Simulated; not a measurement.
## Counterpoise correction, worked out

The pair of CO (SMILES [C-]#[O+], atoms 1–2) and CH$_{2}$O$_{2}$ (SMILES OC=O, atoms 3–7), both closed shells, in one local arrangement (a lower one may exist), relaxed at PBE0-D4/def2-TZVP:

C1  (-0.530, 0.139, -2.123)
O2  (-0.088, -0.076, -3.131)
O3  (-0.772, 0.350, 0.983)
C4  (0.424, -0.126, 1.313)
O5  (1.261, -0.495, 0.540)
H6  (-0.836, 0.341, 0.010)
H7  (0.541, -0.133, 2.407)
(Å)

Computed with an electronic-structure code (basis: def2-TZVPPD); correlated methods freeze the cores.

CCSD(T) total energies in eV:

| system | geometry | basis functions | energy |
| --- | --- | --- | --- |
| pair | pair | all | -8236.28760 |
| CO | as in the pair | all (partner as ghosts) | -3079.25548 |
| CH$_{2}$O$_{2}$ | as in the pair | all (partner as ghosts) | -5156.91612 |
| CO | as in the pair | its own | -3079.24369 |
| CH$_{2}$O$_{2}$ | as in the pair | its own | -5156.90795 |
| CO | free (PBE0-D4 minimum) | its own | -3079.24784 |
| CH$_{2}$O$_{2}$ | free (PBE0-D4 minimum) | its own | -5156.91093 |

Work out the interaction energy with and without the counterpoise correction, the superposition error, and the binding energy from the relaxed fragments.

Without correction: -8236.28760 − (-3079.24369) − (-5156.90795) = -0.13596 eV.
With correction (each fragment in the whole basis): -8236.28760 − (-3079.25548) − (-5156.91612) = -0.11600 eV = -2.68 kcal/mol.
The superposition error is the difference, 0.01996 eV, 15 % of the uncorrected value: each fragment borrows its partner's functions.
Deformation from the free shapes: 0.00415 eV for CO and 0.00298 eV for CH$_{2}$O$_{2}$.
Binding energy from relaxed fragments: -0.11600 + 0.00415 + 0.00298 = -0.10887 eV = -2.51 kcal/mol (electronic, without zero-point energy; negative means bound). For comparison, the corrected interaction energy by CCSD(T) at an estimated basis limit (MP2 extrapolated from triple and quadruple zeta, plus CCSD(T) − MP2 in triple zeta) is -0.127 eV; triple zeta with the correction binds less.

The T1 diagnostic stays at or below 0.020.

For scale, one of the runs: CCSD(T)/def2-TZVPPD, 228 basis functions, launched by `dft run in.yaml --threads 4 --pin off --events-out ev --progress --plain --max-ram 9574MiB`. The run took 100 s on 4 CPU threads of an AMD EPYC 7R43 (shared host), with 4.2 GiB of host memory at its peak.
